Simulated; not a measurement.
Input file for the program: R-B3LYP/def2-TZVPPD on H2O (SMILES O) with ghost functions, monomers drawn apart or pushed together. Files ending in .json are basis or fitting sets from the Basis Set Exchange.

Input:
```yaml
crystal:
  periodic: [false, false, false]
  atoms:
    - {symbol: O, position_ang: [0.01108668, -0.48708049, -0.14963057]}
    - {symbol: H, position_ang: [-0.72461800, -0.57597182, 0.46702976]}
    - {symbol: H, position_ang: [0.73591533, -0.17960363, 0.40665172]}
basis:
  gaussian:
    orbitals: def2-TZVPPD.json
    ghost_atoms:
      - {symbol: C, position_ang: [-1.69112426, -0.70871704, 2.86960450]}
      - {symbol: C, position_ang: [-0.72923996, 0.20750680, 2.73950055]}
      - {symbol: C, position_ang: [0.69118875, -0.08957649, 2.81009660]}
      - {symbol: C, position_ang: [1.65366803, 0.81549662, 2.62015688]}
      - {symbol: H, position_ang: [-1.45545508, -1.75088316, 3.05159288]}
      - {symbol: H, position_ang: [-2.73822921, -0.44562422, 2.80583208]}
      - {symbol: H, position_ang: [-0.99751904, 1.24413824, 2.55639952]}
      - {symbol: H, position_ang: [0.95921228, -1.12130318, 3.01939735]}
      - {symbol: H, position_ang: [2.70086701, 0.55125952, 2.67728076]}
      - {symbol: H, position_ang: [1.41822826, 1.85212426, 2.40863007]}
hamiltonian:
  xc: {name: B3LYP}
scf: {lower_state_search: off}
```

The head of its log:

```
WARN dft: RAYON_NUM_THREADS=1 ignored (pool sized by the plan → 1); use --threads N
Functional definition: B3LYP
these checks for a lower state are left out or cut short: stability, starts, cluster_reference, orbital_swaps, neighbouring_geometries, increment
integrals: 0.24 GiB planned
1238 factors; their error is unknown
mean field: 1.49 GiB planned
mean field evaluation 1: about -2076.1452 eV, gradient 5.5e1 eV
mean field evaluation 2: about -2063.9152 eV, gradient 9.7e1 eV
```

### Question
Predict the final total energy.

### Answer
-76.4694 hartree.
